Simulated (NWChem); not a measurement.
# trifluoromethane (CHF₃); SMILES FC(F)F

```xyz
5

F      0.8805     0.8805    -0.1260
C      0.0000     0.0000     0.3340
F      0.3223    -1.2028    -0.1260
F     -1.2028     0.3223    -0.1260
H      0.0000     0.0000     1.4372
```
Atoms are numbered in this order, from 1.

Program: NWChem. Geometry optimised at PBE0/def2-SVP; all other runs use it. 

```json
[
 {"quantity": "vertical, lowest excitation, singlet (eV)", "level": "CAM-B3LYP/def2-SVPD, TDA", "value": "(withheld)"},
 {"quantity": "anisotropy (bohr³), static", "level": "CAM-B3LYP/def2-SVPD", "value": "(withheld)"},
 {"quantity": "dipole in solution (D) in n-hexane", "level": "PBE0/def2-SVP, SMD", "value": "(withheld)"},
 {"quantity": "vertical ionisation energy, ΔSCF (eV)", "level": "PBE/def2-SVP", "value": "13.44"},
 {"quantity": "dipole (D)", "level": "PBE0/def2-SVP", "value": "1.50"},
 {"quantity": "highest harmonic frequency (cm⁻¹)", "level": "PBE0/def2-SVP", "value": "3140"}
]
```

Q: Complete the blanks.

A: 
- vertical, lowest excitation, singlet (eV), value: 11.00
- anisotropy (bohr³), static, value: 1.0
- dipole in solution (D) in n-hexane, value: 1.64
